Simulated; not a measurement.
Two structures of CH$_{6}$N$_{2}$O$_{2}$, singlet, reached by relaxing down either side of one saddle point (PBE0-D4/def2-TZVP). Energies are electronic, without zero-point energy. Program: an electronic-structure code. Basis: def2-TZVPP and def2-QZVPP. Cores are frozen in the correlated methods. Extrapolation: Hartree–Fock as exp(−7.88 √X), correlation as X^−2.97. First:

| atom | x (Å) | y (Å) | z (Å) |
| --- | --- | --- | --- |
| H1 | 0.5779 | -0.8558 | -0.0386 |
| N2 | 1.1216 | -0.0239 | -0.2695 |
| C3 | 0.4824 | 1.1523 | -0.2544 |
| O4 | 1.3024 | 2.1794 | -0.5743 |
| O5 | -0.6918 | 1.3213 | 0.0093 |
| H6 | -1.4838 | -0.7234 | 0.4454 |
| N7 | -1.1426 | -1.6823 | 0.4772 |
| H8 | 2.0962 | -0.0647 | -0.4993 |
| H9 | 0.7508 | 2.9694 | -0.5347 |
| H10 | -1.3156 | -2.0421 | 1.4073 |
| H11 | -1.6972 | -2.2301 | -0.1684 |

Second:

```xyz
11
angstrom
H -0.1096 -1.6292 0.2200
N 1.3127 -0.0824 -0.3083
C 0.6257 0.9842 -0.2685
O 1.1249 2.2034 -0.5341
O -0.6575 1.0309 0.0368
H -0.9782 0.0843 0.2269
N -1.1014 -1.5455 0.4504
H 2.2708 0.1248 -0.5650
H 0.4077 2.8403 -0.4359
H -1.2555 -1.9113 1.3808
H -1.6393 -2.0995 -0.2032
```

Question: Which bonds change from the first to the second?

Answer: CH₃NO₂ ([NH2][C]([O])[OH]) + NH₃ → CH₃NO₂ ([NH][C]([OH])[OH]) + NH₃; bonds formed: H1–N7, O5–H6; bonds broken: H1–N2, H6–N7.

Question: Give the saddle point's structure and its height above each. (Judge from chemistry; the value comes from the calculation.)

Answer: By the calculation: 22.75 kcal/mol above the first and 8.68 kcal/mol above the second (CCSD(T) at an estimated basis limit (MP2 extrapolated from triple and quadruple zeta, plus CCSD(T) − MP2 in triple zeta)).
H1  (0.074, -1.279, 0.134)
N2  (1.163, -0.179, -0.261)
C3  (0.499, 0.938, -0.232)
O4  (1.139, 2.094, -0.525)
O5  (-0.738, 1.041, 0.055)
H6  (-1.135, -0.262, 0.306)
N7  (-0.983, -1.399, 0.404)
H8  (2.131, -0.040, -0.512)
H9  (0.474, 2.788, -0.446)
H10  (-1.117, -1.756, 1.341)
H11  (-1.506, -1.947, -0.266)
(Å)

The T1 diagnostic stays at or below 0.014.

Labels in which every atom is bracketed show which atoms are joined, not bond orders.

For scale, one of the runs: CCSD(T)/def2-TZVPP, 239 basis functions, launched by `dft run in.yaml --threads 4 --pin off --events-out ev --progress --plain --max-ram 9574MiB`. Hardware: 4 CPU threads of a Oxide Virtual Turin-like, shared host. Wall time 98 s; peak host memory 5 GiB.
